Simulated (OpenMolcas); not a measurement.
# BF (SMILES [B]F), step by step, part 2 of 2

OpenMolcas 26.06. The steps go on from the part before.

### 5 The energy at SC-NEVPT2(4,4)/STO-3G (run 4)

step4.input reads:

```
>>> EXPORT MOLCAS_PRINT=2

&gateway
  baslib=$CurrDir
  coord
  2
  bohr
  B      0.00000000     0.00000000    -1.21104988
  F      0.00000000     0.00000000     2.36922523
  basis=STO-3G
  group=NoSym

&seward

&rasscf
  fileorb=$CurrDir/step2.RasOrb
  spin=1
  nactel=4 0 0
  inactive=5
  ras2=4
  orblisting=Nothing
  orbappear=Compact

&caspt2
  sc-nevpt2
  frozen=2
```

The basis set STO-3G is read from a file made from the Basis Set Exchange's data (not shown).

Command:

```console
$ export MOLCAS_MEM=1860
$ pymolcas step4.input > step4.log
```

The program printed (excerpt; [...] marks lines left out):

```text
--- Start Module: gateway ---
[...]
--- Stop Module: gateway /rc=_RC_ALL_IS_WELL_ ---
[...]
      Basis functions           10
[...]
--- Start Module: rasscf ---
[...]
      Number of active orbitals                  4
[...]
      Spin quantum number                      0.0
[...]
      Active orbitals                            4
[...]
      Number of CSFs                            20
[...]
      Number of root(s) required                 1
[...]
      Convergence after  4 iterations
[...]
      printout of CI-coefficients larger than  0.05 for root  1
      energy=    -122.246149
      conf/sym  1111     Coeff  Weight
             1  2200  -0.94304 0.88932
             6  2020   0.25913 0.06715
             9  ud20  -0.06244 0.00390
            11  ud02   0.09845 0.00969
            14  0202   0.15513 0.02406
            20  0022  -0.05151 0.00265
      Natural orbitals and occupation numbers for root  1
      sym 1:   1.929228   1.844092   0.151149   0.075531
      ************************************************************************************************************************
      *                                                    Final results                                                     *
[...]
::    RASSCF root number  1 Total energy:   -122.24614889
[...]
      Total electronic charge=   14.000000
      Total            charge=   -0.000000
[...]
      Dipole Moment (debye):
      Origin of the operator (angstrom)=    0.0000    0.0000    0.5586
                   X= -4.4699E-07               Y=  3.0602E-07               Z= -7.8514E-01           Total=  7.8514E-01
      Quadrupole Moment (debye*angstrom):
[...]
--- Stop Module: rasscf /rc=_RC_ALL_IS_WELL_ ---
--- Start Module: caspt2 ---
[...]
 ###    WARNING: User changed nr of frozen orbitals.                         ###
 ###############################################################################
[...]
      E2 (Variational):          -0.0126230869
[...]
      E2 (Variational):          -0.0123658290
      Total energy:            -122.2585147166
[...]
      Reference weight:           0.99184
[...]
::    SC-NEVPT2 Root  1     Total energy:   -122.25851472
[...]
--- Stop Module: caspt2 /rc=_RC_ALL_IS_WELL_ ---
[...]
```

It took 1.4 s on 1 thread of Arm Neoverse V2, shared host; peak memory 0.37 GiB.

### 6 A single-point energy at MRCI(4,4)/STO-3G (run 5)

step5.inp reads:

```
>>> EXPORT MOLCAS_PRINT=2

&gateway
 baslib = $CurrDir
 coord
 2
 bohr
 B      0.00000000     0.00000000    -1.21104988
 F      0.00000000     0.00000000     2.36922523
 basis = STO-3G
 group = NoSym

&seward

&rasscf
 fileorb = $CurrDir/step2.RasOrb
 spin = 1
 nactel = 4 0 0
 inactive = 5
 ras2 = 4
 orblisting = Nothing
 orbappear = Compact

&motra
 lumorb
 frozen = 2

&guga
 electrons = 10
 spin = 1
 inactive = 3
 active = 4
 ciall = 1

&mrci
 sdci
```

The basis set STO-3G is read from a file made from the Basis Set Exchange's data (not shown).

Command:

```console
$ export MOLCAS_MEM=1860
$ pymolcas step5.inp > step5.log
```

The program printed (excerpt; [...] marks lines left out):

```text
--- Start Module: gateway ---
[...]
--- Stop Module: gateway /rc=_RC_ALL_IS_WELL_ ---
[...]
      Basis functions           10
[...]
      Number of active orbitals                  4
[...]
      Spin quantum number                      0.0
[...]
      Active orbitals                            4
[...]
      Number of CSFs                            20
[...]
      Number of root(s) required                 1
[...]
      Convergence after  4 iterations
[...]
      printout of CI-coefficients larger than  0.05 for root  1
      energy=    -122.246149
      conf/sym  1111     Coeff  Weight
             1  2200  -0.94304 0.88932
             6  2020   0.25913 0.06715
             9  ud20  -0.06244 0.00390
            11  ud02   0.09845 0.00969
            14  0202   0.15513 0.02406
            20  0022  -0.05151 0.00265
      Natural orbitals and occupation numbers for root  1
      sym 1:   1.929228   1.844092   0.151149   0.075531
      ************************************************************************************************************************
      *                                                    Final results                                                     *
[...]
::    RASSCF root number  1 Total energy:   -122.24614889
[...]
      Dipole Moment (debye):
      Origin of the operator (angstrom)=    0.0000    0.0000    0.5586
                   X= -4.4699E-07               Y=  3.0602E-07               Z= -7.8514E-01           Total=  7.8514E-01
      Quadrupole Moment (debye*angstrom):
[...]
      *** WARNING: Default frozen orbitals is overwritten by user input.
      *** Default values:   2
[...]
--- Start Module: guga ---
[...]
--- Stop Module: guga /rc=_RC_ALL_IS_WELL_ ---
--- Start Module: mrci ---
[...]
       (But an ACPF correction will be computed)
       USE THE DEFAULT ACPF G-VALUE GFAC=  0.20000000000000001
[...]
                      CI ENERGY:  -122.28984357
[...]
                ACPF CORRECTION:    -0.00682763
[...]
      Total electronic charge=   14.000000
      Total            charge=   -0.000000
[...]
     ACPF CORRECTION:     -0.00682763
[...]
  CI State   1     Total energy:   -122.28984357     QDav:     -0.00888149     QACPF:     -0.00682763
[...]
--- Stop Module: mrci /rc=_RC_ALL_IS_WELL_ ---
[...]
```

Wall time 1.5 s (1 thread of Arm Neoverse V2, shared host); peak memory 0.37 GiB.

### 7 Outcome

This closing draws on all 2 parts.

| quantity | value |
| --- | --- |
| run 1, UHF/STO-3G: total energy | -122.17649 Eh |
| run 1, UHF/STO-3G: dipole moment | 0.90 D |
| run 1, UHF/STO-3G: HOMO energy | -6.52 eV |
| run 1, UHF/STO-3G: LUMO energy | 6.81 eV |
| run 1, UHF/STO-3G: HOMO–LUMO gap | 13.32 eV |
| run 1, UHF/STO-3G: ⟨S²⟩ | 0.562 |
| run 2, CASSCF(4,4)/STO-3G: total energy | -122.24615 Eh |
| run 2, CASSCF(4,4)/STO-3G: dipole moment (CASSCF density) | 0.79 D |
| run 4, SC-NEVPT2(4,4)/STO-3G: total energy | -122.25851 Eh |
| run 4, SC-NEVPT2(4,4)/STO-3G: dipole moment (CASSCF density) | 0.79 D |
| run 5, MRCI(4,4)/STO-3G: total energy | -122.28984 Eh |
| run 5, MRCI(4,4)/STO-3G: dipole moment (CASSCF density) | 0.79 D |
| run 3, CASPT2(4,4)/STO-3G | no result (crashed) |

In words: ⟨S²⟩ (run 1, UHF/STO-3G) is 0.56 where a pure singlet has 0.00: the reference is spin-contaminated. 1 of the 5 runs did not end normally.
